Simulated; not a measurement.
Geometry (Å), basis def2-TZVPP:
```xyz
3

C      0.69120    -0.01857    -0.29104
N     -0.41967     0.06231     0.28767
H     -1.20952    -0.32475    -0.26747
```

Output of a run of the program:

```
WARN dft: RAYON_NUM_THREADS=1 ignored (pool sized by the plan → 1); use --threads N
Functional definition: HF
integrals: 0.01 GiB planned
170 factors; integrals over basis functions are off by at most 8.9e-1 eV
182 factors; integrals over basis functions are off by at most 6.4e-1 eV
mean field: 0.09 GiB planned
mean field evaluation 1: about -2521.9786 eV, gradient 1.6e1 eV
mean field evaluation 2: about -2523.0178 eV, gradient 9.9e0 eV
mean field evaluation 4: about -2523.6485 eV, gradient 1.6e0 eV
mean field evaluation 8: about -2524.0312 eV, gradient 1.0e0 eV
mean field evaluation 16: about -2518.8333 eV, gradient 1.3e1 eV
mean field evaluation 32: about -2524.1461 eV, gradient 9.2e-2 eV
mean field evaluation 64: about -2523.6181 eV, gradient 6.8e0 eV
mean field evaluation 96: about -2523.6474 eV, gradient 1.6e0 eV
mean field -2524.14632421 eV, -92.7606664870 hartree, gradient 1.7e-6 eV, S^2 2.306031; 11 other end points of the search recorded, 0 dependent functions left out
2 core orbitals not correlated
reference -2524.14632421 eV, -92.7606664870 hartree; 6, 4 occupied and 68, 70 virtual orbitals, 182 factors
second order -7.43346571 eV of doubles, -0.00000000 eV of singles
Total energy: -2531.57978992 eV, -93.0338413130 hartree
```

Task: Write an input that produces this run.

Result: Several could match; the one computed here: 
```yaml
crystal:
  periodic: [false, false, false]
  atoms:
    - {symbol: C, position_ang: [0.69119723, -0.01856736, -0.29104200]}
    - {symbol: N, position_ang: [-0.41966590, 0.06230728, 0.28767439]}
    - {symbol: H, position_ang: [-1.20952209, -0.32474676, -0.26746878]}
basis:
  gaussian:
    orbitals: def2-TZVPP
    fitting: {mean_field: def2-universal-jkfit, correlation: def2-TZVPP-RIFIT.json}
magnetization: {spin_polarized: true, initial_magnetization: 2}
correlation: {method: mp2, electrons: outside_noble_gas}
``` A basis named .json is the Basis Set Exchange file of that set.

The determinant is spin-contaminated: <S^2> is 2.31 against 2.00 for a pure state.

Keys are those of the program.
